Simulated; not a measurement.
Species: C4H10Si2, net charge 0, singlet state. 
Coordinates optimised at B3LYP-D3(BJ)/def2-TZVP:
SMILES: [SiH3]CC#CC[SiH3]
```xyz
16

Si     2.6772     0.9986     0.0040
C      2.0855    -0.8017     0.0689
C      0.6626    -0.8839    -0.2042
C     -0.5168    -0.8927    -0.4451
C     -1.9490    -0.8606    -0.6764
Si    -2.7895     0.3699     0.4961
H      4.1331     1.0538     0.2856
H      1.9533     1.7966     1.0185
H      2.4200     1.5603    -1.3409
H      2.6602    -1.3889    -0.6541
H      2.3156    -1.2084     1.0585
H     -2.3943    -1.8495    -0.5294
H     -2.1700    -0.5660    -1.7070
H     -4.2510     0.3824     0.2393
H     -2.2425     1.7260     0.2689
H     -2.5455    -0.0317     1.8995
```
Charge 0, spin multiplicity 1.


Property: enthalpy of formation at 298 K (from the atomisation energy, B3LYP-D3(BJ)/def2-TZVP harmonic zero-point and thermal terms from the program, and the atoms' enthalpies of formation in the G2/97 table, which holds older values for B and Si; no spin-orbit terms, and no core term in the frozen-core levels), in kJ/mol. Valence correlation only, unless marked. Open shells are spin-unrestricted. Spin-orbit coupling is left out. Non-relativistic. The coupled-cluster limit lacks core correlation, which all-electron functionals hold. CBS(X,Y): correlation extrapolated as X^-3; Hartree-Fock from the larger set.

```tsv
level	program	enthalpy of formation at 298 K (kJ/mol)
HF/STO-3G	unnamed code	385.3
HF/6-31G*	unnamed code	1730.1
HF/aug-cc-pV(T+d)Z	unnamed code	1681.4
PBE-D3(BJ)/def2-TZVPD	unnamed code + dftd3	157.1
```

Q: Estimate the value at CCSD(T)/CBS(cc-pV(T+d)Z,cc-pV(Q+d)Z) as computed with an electronic-structure code.

A: 227.2 kJ/mol
